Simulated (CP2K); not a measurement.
# CH5BN (SMILES B[N]C): GFN1-xTB

Aim: the vertical ionisation energy of CH5BN at GFN1-xTB, from 2 runs. 

The calculation is run with CP2K 2026.2.

2 further runs of the same task are left out: 2 set aside as unsound or not needed.

## Step 1: The system as given

CH5BN has 8 atoms, charge 0, and is taken as a doublet. As SMILES, `B[N]C`. The coordinates come from a PBE0-D4/def2-TZVP relaxation.

Bond lengths: B1–N2 1.332 Å, N2–C3 1.391 Å, B1–H4 1.210 Å, B1–H5 1.203 Å, C3–H6 1.096 Å, C3–H7 1.095 Å, C3–H8 1.103 Å. Angles: B1–N2–C3 164.6°, N2–B1–H4 118.7°, N2–B1–H5 121.1°, N2–C3–H6 112.2°, N2–C3–H7 112.2°, N2–C3–H8 108.9°, H4–B1–H5 120.3°, H6–C3–H7 109.3°, H6–C3–H8 107.0°, H7–C3–H8 107.0°.

## Step 2: The energy at GFN1-xTB

molecule.pdb

```
HETATM    1 B    MOL A   1      -0.374   1.096  -0.965  1.00  0.00           B
HETATM    2 N    MOL A   1       0.058   0.276  -0.009  1.00  0.00           N
HETATM    3 C    MOL A   1       0.340  -0.836   0.777  1.00  0.00           C
HETATM    4 H    MOL A   1      -1.008   0.632  -1.885  1.00  0.00           H
HETATM    5 H    MOL A   1      -0.143   2.276  -0.922  1.00  0.00           H
HETATM    6 H    MOL A   1      -0.096  -0.755   1.779  1.00  0.00           H
HETATM    7 H    MOL A   1       1.416  -1.018   0.865  1.00  0.00           H
HETATM    8 H    MOL A   1      -0.101  -1.729   0.304  1.00  0.00           H
END
```

molecule.inp

```
&GLOBAL
    PROJECT_NAME molecule
    RUN_TYPE ENERGY
    PRINT_LEVEL MEDIUM
&END
&FORCE_EVAL
    METHOD Quickstep
    &DFT
        MULTIPLICITY 2
        SPIN_POLARIZED T
        &QS
            METHOD XTB
            EPS_DEFAULT 1.0E-10
            &XTB
                GFN_TYPE 1
                CHECK_ATOMIC_CHARGES F
            &END
        &END
        &POISSON
            PERIODIC NONE
            POISSON_SOLVER ANALYTIC
        &END
        # SCF settings
        &SCF
            SCF_GUESS ATOMIC
            EPS_SCF 1.0E-07
            MAX_SCF 150
            &DIAGONALIZATION
                ALGORITHM STANDARD
            &END
            &MIXING
                METHOD BROYDEN_MIXING
                ALPHA 0.3
                NBUFFER 8
            &END
        &END
        # extra output
        &PRINT
            &MOMENTS
                PERIODIC F
                REFERENCE COM
                MAX_MOMENT 1
            &END
            &MO ON
                ENERGIES T
                OCCUPATION_NUMBERS T
                NDIGITS 6
                &EACH
                    QS_SCF 0
                &END
                ADD_LAST NUMERIC
            &END
            &HIRSHFELD OFF
            &END
        &END
    &END
    # structure
    &SUBSYS
        # box in angstrom
        &CELL
            ABC 10.4 12 11.7
            PERIODIC NONE
        &END
        &TOPOLOGY
            COORD_FILE_NAME molecule.pdb
            COORD_FILE_FORMAT PDB
            CONN_FILE_FORMAT OFF
            &CENTER_COORDINATES
            &END
        &END
    &END
&END
```

Started as:

```bash
$ OMP_NUM_THREADS=1 cp2k.psmp -i molecule.inp > molecule.out 2>&1
```

What it wrote, cut to the lines that bear on the results:

```text
CP2K| version string:                                       CP2K version 2026.2
[...]
 GLOBAL| Method name                                                        CP2K
[...]
 GLOBAL| Run type                                                         ENERGY
[...]
                             - Atoms:                                          8
[...]
                             - Spherical basis functions:                     22
[...]
 Number of electrons:                                                          9
[...]
     1 NoMix/Diag. 0.30E+00    0.0     0.38677191        -9.2600510471 -9.26E+00
[...]
    33 Broy./Diag. 0.30E+00    0.0     0.00000006        -9.3182641766 -1.81E-07
  *** SCF run converged in    33 steps ***
[...]
 TB_DIPOLE| Moment [Debye]          0.12087990      -1.12378261       0.52047760
 TB_DIPOLE| Derivative [a.u.]       0.00000000       0.00000000       0.00000000
[...]
 ENERGY| Total FORCE_EVAL ( QS ) energy [hartree]             -9.318264176619531
[...]
```

It took 0.38 s on 1 thread of Arm Neoverse V1, shared host.

## Step 3: The singlet cation

molecule.pdb is that of step 2.

qs.inp

```
&GLOBAL
 PROJECT_NAME qs
 RUN_TYPE ENERGY
 PRINT_LEVEL MEDIUM
&END GLOBAL

&FORCE_EVAL
 METHOD Quickstep
 &DFT
  CHARGE 1
  &QS
   METHOD XTB
   EPS_DEFAULT 1.0E-10
   &XTB
    GFN_TYPE 1
    CHECK_ATOMIC_CHARGES F
   &END XTB
  &END QS
  &POISSON
   PERIODIC NONE
   POISSON_SOLVER ANALYTIC
  &END POISSON
  &SCF
   SCF_GUESS ATOMIC
   EPS_SCF 1.0E-07
   MAX_SCF 150
   &DIAGONALIZATION
    ALGORITHM STANDARD
   &END DIAGONALIZATION
   &MIXING
    METHOD BROYDEN_MIXING
    ALPHA 0.3
    NBUFFER 8
   &END MIXING
  &END SCF
  &PRINT
   &MOMENTS
    PERIODIC F
    REFERENCE COM
    MAX_MOMENT 1
   &END MOMENTS
   &MO ON
    ENERGIES T
    OCCUPATION_NUMBERS T
    NDIGITS 6
    &EACH
     QS_SCF 0
    &END EACH
    ADD_LAST NUMERIC
   &END MO
   &HIRSHFELD OFF
   &END HIRSHFELD
  &END PRINT
 &END DFT
 &SUBSYS
  &CELL
   ABC 10.4 12 11.7
   PERIODIC NONE
  &END CELL
  &TOPOLOGY
   COORD_FILE_NAME molecule.pdb
   COORD_FILE_FORMAT PDB
   CONN_FILE_FORMAT OFF
   &CENTER_COORDINATES
   &END CENTER_COORDINATES
  &END TOPOLOGY
 &END SUBSYS
&END FORCE_EVAL
```

Started as:

```bash
$ OMP_NUM_THREADS=1 cp2k.psmp -i qs.inp > qs.out 2>&1
```

What it wrote, cut to the lines that bear on the results:

```text
CP2K| version string:                                       CP2K version 2026.2
[...]
 GLOBAL| Method name                                                        CP2K
[...]
 GLOBAL| Run type                                                         ENERGY
[...]
                             - Atoms:                                          8
[...]
                             - Spherical basis functions:                     22
[...]
 Number of electrons:                                                         16
[...]
     1 NoMix/Diag. 0.30E+00    0.0     0.50007447        -8.7937445608 -8.79E+00
[...]
    37 Broy./Diag. 0.30E+00    0.0     0.00000002        -8.8206783857  3.46E-09
  *** SCF run converged in    37 steps ***
[...]
 TB_DIPOLE| Moment [Debye]         -0.72449483       0.03667891      -1.21782598
 TB_DIPOLE| Derivative [a.u.]       0.00000000       0.00000000       0.00000000
[...]
 ENERGY| Total FORCE_EVAL ( QS ) energy [hartree]             -8.820678385677343
[...]
```

Run time: 0.36 s. Hardware: 1 thread of Arm Neoverse V1, shared host.

## Step 4: Outcome

At GFN1-xTB:

```
                                                quantity         value
                             doublet CH5BN: total energy   -9.31826 Eh
doublet CH5BN: dipole moment (from atomic charges alone)        1.24 D
       doublet CH5BN: HOMO energy (highest over α and β)      -9.82 eV
                        doublet CH5BN: dispersion energy  -4.09 kJ/mol
                            singlet cation: total energy   -8.82068 Eh
                             singlet cation: HOMO energy     -18.65 eV
                       singlet cation: dispersion energy  -4.09 kJ/mol
      vertical ionisation energy (to the singlet cation)     13.540 eV
```

**Reading.** Removing an electron at fixed nuclei costs 13.54 eV (1306 kJ/mol). Only the singlet of the ionised species was computed; a triplet could lie lower. xTB total energies overstate such differences by several eV unless an empirical shift is taken off; none is applied here. The dipole (doublet CH5BN) comes from point charges on the atoms alone, without atomic dipoles, so it is partial.
